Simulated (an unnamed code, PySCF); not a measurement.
Molecule: C₂H₄N, charge 0, multiplicity 2. It need not be the lowest isomer of its formula. 
Structure (B3LYP-D3(BJ)/def2-TZVP (unnamed code) minimum search):
```xyz
7

C     -0.0055    -0.3400     0.7380
N      0.0239     0.9117    -0.0030
C     -0.0125    -0.3447    -0.7357
H     -0.9209    -0.5404     1.2869
H     -0.9331    -0.5486    -1.2745
H      0.9033    -0.5884     1.2783
H      0.8910    -0.5965    -1.2831
```
Charge 0, spin multiplicity 2.

Dipole moments at this geometry, in debye (magnitudes).

```tsv
level	program	dipole (D)
HF/def2-TZVPD	PySCF	2.06
SVWN5/def2-TZVPD	unnamed code	2.00
revPBE/def2-TZVPD	unnamed code	1.88
TPSS/def2-TZVPD	PySCF	1.91
r2SCAN/def2-TZVPD	unnamed code	1.92
B97M-V/def2-TZVPD	unnamed code	1.86
BHLYP/def2-TZVPD	unnamed code	2.01
TPSSh/def2-TZVPD	PySCF	1.92
r2SCANh/def2-TZVPD	unnamed code	1.93
PW6B95/def2-TZVPD	PySCF	1.96
HSE06/def2-TZVPD	unnamed code	1.94
CAM-B3LYP/def2-TZVPD	unnamed code	2.02
CCSD(T)/aug-cc-pVDZ	unnamed code	1.94
```
